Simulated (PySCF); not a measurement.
# C3H7N (azetidine) at 4 levels

Wanted: a comparison of 4 runs (HF/STO-3G, HF/3-21G, B3LYP/6-31G*, SCS-MP2/cc-pVDZ) of C3H7N (azetidine). Input form: a Python script.

Program for the calculation: PySCF 2.14.0.

2 further runs of the same task are left out: 2 set aside as unsound or not needed.

## 1. The molecule

The species is C3H7N (11 atoms), meant as a singlet with charge 0. As SMILES, `C1CNC1`. The coordinates come from a PBE0-D4/def2-TZVP relaxation.

Bond lengths: C1–C2 1.537 Å, C2–N3 1.472 Å, C1–C4 1.537 Å, N3–C4 1.472 Å, C1–H5 1.090 Å, C1–H6 1.089 Å, C2–H7 1.099 Å, C2–H8 1.093 Å, N3–H9 1.012 Å, C4–H10 1.099 Å, C4–H11 1.093 Å. Some angles: C1–C2–N3 88.6°, C2–C1–C4 85.6°, C2–N3–C4 90.4°, C1–C4–N3 88.6°, C1–C2–H7 111.6°, C1–C2–H8 118.0°, N3–C2–H7 114.1°, N3–C2–H8 114.8°, C2–C1–H5 112.1°, C2–C1–H6 117.8°.

## 2. A single-point energy at HF/STO-3G (run 1)

The input, mol.xyz:

```xyz
11
C3H7N
C     -0.695400     0.475810    -0.497970
C     -0.594330    -0.329730     0.806540
N      0.647910    -0.931170     0.296130
C      0.802540     0.175340    -0.661540
H     -1.300640    -0.032390    -1.248690
H     -0.999030     1.519150    -0.427920
H     -0.450250     0.325550     1.676690
H     -1.391130    -1.043390     1.031510
H      1.395250    -1.041810     0.969150
H      1.423960     1.003210    -0.293070
H      1.161100    -0.120580    -1.650830
```

The input, job.py:

```python
from pyscf import gto

mol = gto.M(
    atom='mol.xyz',
    basis='sto-3g',
    max_memory=1860,
    verbose=3,
)

calc0 = mol.RHF()
calc0.conv_tol = 1e-10
calc0.kernel()
if not calc0.converged:
    calc0 = calc0.newton().run(calc0.mo_coeff, calc0.mo_occ)

e_tot = calc0.e_tot
print('E = %.10f Eh' % e_tot)
```

Command:

```sh
$ OMP_NUM_THREADS=1 python job.py
```

The program printed:

```text
converged SCF energy = -170.003157441346
E = -170.0031574413 Eh
```

Run time: 0.87 s. Hardware: 1 thread of Arm Neoverse V1, shared host; peak memory 0.12 GiB.

## 3. The energy at HF/3-21G (run 2)

The input, input.py:

```python
# C1CNC1
from pyscf import gto, scf

molecule = gto.M(
    atom='''
C       -0.695400       0.475810      -0.497970
C       -0.594330      -0.329730       0.806540
N        0.647910      -0.931170       0.296130
C        0.802540       0.175340      -0.661540
H       -1.300640      -0.032390      -1.248690
H       -0.999030       1.519150      -0.427920
H       -0.450250       0.325550       1.676690
H       -1.391130      -1.043390       1.031510
H        1.395250      -1.041810       0.969150
H        1.423960       1.003210      -0.293070
H        1.161100      -0.120580      -1.650830
''',
    basis='3-21g',
    max_memory=1860,
    verbose=3,
)

myscf = scf.RHF(molecule)
myscf.conv_tol = 1e-10
myscf.kernel()
if not myscf.converged:
    myscf = myscf.newton().run(myscf.mo_coeff, myscf.mo_occ)

energy = myscf.e_tot
print(f'total energy: {energy:.8f} hartree')
```

Command:

```sh
$ OMP_NUM_THREADS=1 python input.py
```

The program printed:

```text
converged SCF energy = -171.113741924707
total energy: -171.11374192 hartree
```

Wall time 0.83 s (1 thread of Arm Neoverse V1, shared host); peak memory 0.1 GiB.

Run 3 isn't shown in full; the table further down has it.

## 4. A single-point energy at SCS-MP2/cc-pVDZ (run 4)

The input, job.py:

```python
from pyscf import gto, scf, mp

molecule = gto.M(
    atom='''
C     -1.314116     0.899151    -0.941027
C     -1.123121    -0.623099     1.524140
N      1.224372    -1.759656     0.559605
C      1.516581     0.331345    -1.250129
H     -2.457853    -0.061208    -2.359682
H     -1.887893     2.870777    -0.808652
H     -0.850849     0.615200     3.168485
H     -2.628855    -1.971721     1.949271
H      2.636640    -1.968736     1.831428
H      2.690894     1.895792    -0.553822
H      2.194161    -0.227863    -3.119617
''',
    verbose=4,
    max_memory=1860,
    unit='bohr',
    basis='cc-pvdz',
)

mf = scf.RHF(molecule)
mf.conv_tol = 1e-10
mf.kernel()
if not mf.converged:
    mf = mf.newton().run(mf.mo_coeff, mf.mo_occ)

pt = mp.MP2(mf, frozen=4).run()
energy = mf.e_tot + 1.2 * pt.e_corr_os + pt.e_corr_ss / 3
print(f'total energy: {energy:.8f} hartree')
```

Command:

```sh
$ OMP_NUM_THREADS=1 python job.py
```

The program printed:

```text
PySCF version 2.14.0

[... 67 lines left out ...]
converged SCF energy = -172.092889876602
[... 1 line left out ...]
******** <class 'pyscf.mp.mp2.RMP2'> ********
nocc = 12, nmo = 87
frozen orbitals 4
E(RMP2) = -172.682877383302  E_corr = -0.589987506700523
E(SCS-RMP2) = -172.678921059478  E_corr = -0.586031182876082
E_corr(same-spin) = -0.140715952112937
E_corr(oppo-spin) = -0.449271554587586
total energy: -172.67892106 hartree
```

Wall time 2.4 s (1 thread of Arm Neoverse V1, shared host); peak memory 0.21 GiB.

## 5. Overview of the runs

```tsv
run	level	integration grid	frozen core orbitals	energy (Eh)	dipole moment (D) of the reference	HOMO energy (eV)	LUMO energy (eV)	wall time
1	HF/STO-3G	–	–	-170.003157	1.43	-8.24	14.80	0.87 s
2	HF/3-21G	–	–	-171.113742	1.62	-9.71	6.96	0.83 s
3	B3LYP/6-31G* (spherical functions)	5	–	-173.234202	1.25	-5.91	2.33	17 s
4	SCS-MP2/cc-pVDZ	–	4	-172.678921	1.28	-9.98	4.94	2.4 s
```

## 6. Outcome

```
                                          quantity          value
                               run 4: total energy  -172.67892 Eh
       run 4: dipole moment (Hartree–Fock density)         1.28 D
        run 4: HOMO energy (Hartree–Fock orbitals)       -9.98 eV
        run 4: LUMO energy (Hartree–Fock orbitals)        4.94 eV
      run 4: HOMO–LUMO gap (Hartree–Fock orbitals)       14.92 eV
run 4: correlation energy (4 core orbitals frozen)     -586.0 mEh
```

**Reading.** Over runs 1, 2, 3 the dipole moment (its size) runs from 1.25 D (B3LYP/6-31G*) to 1.62 D (HF/3-21G). The two ends differ in method and basis. Over runs 1, 2, 3 the HOMO–LUMO gap runs from 8.24 eV (B3LYP/6-31G*) to 23.04 eV (HF/STO-3G). In run 1 the basis is minimal, so the values are rough. All runs together took 21 s, the longest 17 s.
